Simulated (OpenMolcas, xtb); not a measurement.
# How methods differ on [CF3]− (SMILES F[C-](F)F)

[CF3]−: 4 atoms, total charge -1, spin state singlet. As SMILES, `F[C-](F)F`. The coordinates come from a PBE0-D4/def2-TZVPD relaxation.

Quantity: the HOMO–LUMO gap, in eV. The values are calculated.

| level | kind | program | value (eV) | CPU time |
| --- | --- | --- | --- | --- |
| GFN1-xTB | semi-empirical | xtb | 9.20 | – |
| HF/cc-pVTZ | Hartree–Fock | OpenMolcas | 17.49 | 23 s |
| SVWN5/cc-pVTZ | LDA | OpenMolcas | 6.71 | 35 s |
| BLYP/cc-pVTZ | GGA | OpenMolcas | 6.88 | 46 s |
| revPBE/cc-pVTZ | GGA | OpenMolcas | 6.97 | 43 s |
| M06-L/cc-pVTZ | meta-GGA | OpenMolcas | 7.79 | 56 s |
| M06-2X/cc-pVTZ | hybrid meta-GGA | OpenMolcas | 12.04 | 54 s |
| B2PLYP/cc-pVTZ | double hybrid | OpenMolcas | 12.58 | 36 s |

Where it was recorded, the anion's HOMO is positive in SVWN5/cc-pVTZ, BLYP/cc-pVTZ, revPBE/cc-pVTZ, M06-L/cc-pVTZ: a fault of the level (basis or self-interaction), which says nothing on whether the real anion is bound. Sets without diffuse functions describe the anion poorly. The values span 6.71 to 17.49 eV. Orbital gaps aren't excitation energies, and those of double hybrids come from the SCF part alone; they tend to grow with the share of exact exchange. CPU times are rough (shared hosts, several kinds of processor).

Hardware for the timed runs behind this: one thread of Arm Neoverse V1. The machines were shared with other jobs.
